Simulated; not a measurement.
PBE against CCSD(T) for hydrogen chloride. Each level is taken at its own relaxed geometries (where no basis is named, def2-TZVP; correlated levels with the program's default frozen cores; DFT functionals carry a dispersion term only where D3 is named).

The structure compared is the lowest at CCSD(T) among those that both levels reach and that pass the checks made (modes over 15 cm⁻¹, clear bonding, no singlet with degenerate open orbitals and, where defined, T1 under 0.022 for singlets or 0.03 for open shells and <S²> within 0.1 of the pure value). Its geometry at PBE:

```xyz
2

Cl     0.6444     0.0188     0.0054
H     -0.6444    -0.0188    -0.0054
```
Charge 0, spin multiplicity 1.

```json
[
 {"quantity": "mean Cl–H bond of the singlet (Å)", "HF/STO-3G": "1.313", "PBE": "1.289", "r2SCAN": "1.280", "r2SCANh": "1.277", "B3LYP (VWN5)": "1.282", "PBE0": "1.279", "MP2": "1.275", "CCSD(T)": "[?]"},
 {"quantity": "highest mode of the singlet (cm⁻¹)", "HF/STO-3G": "3372", "PBE": "2895", "r2SCAN": "2976", "r2SCANh": "3002", "B3LYP (VWN5)": "2939", "PBE0": "2997", "MP2": "3041", "CCSD(T)": "[?]"}
]
```

### Question
Estimate the withheld CCSD(T) values from the levels shown.

### Answer

- mean Cl–H bond of the singlet (Å), CCSD(T): 1.279
- highest mode of the singlet (cm⁻¹), CCSD(T): 2985

PBE − CCSD(T): mean Cl–H bond of the singlet (Å) +0.010; highest mode of the singlet (cm⁻¹) -91.

Singlets are restricted at MP2, CCSD(T). Singlets are unrestricted at HF/STO-3G, PBE, r2SCAN, r2SCANh, B3LYP (VWN5), PBE0. CCSD(T) started from a stationary point reached with r2SCANh/def2-TZVP; MP2 started from a stationary point reached with r2SCANh/def2-TZVP. Multiplicity 3 is left out (a loose contact at CCSD(T)). Multiplicity 5 is left out (unconverged or unlike at the two levels, or too high above the lowest end found). 

CCSD(T) is a level with limits of its own, so these are differences from it and not errors. Differences are taken before rounding.
Bonds are judged by distance (1.2 times the sum of covalent radii, 1.32 for bridging hydrogen, 1.5 where pieces are held stiffly; atoms across a flat four-ring of two O, N, S or halogen bridges, and doubly bridged s-block atoms, are not joined).
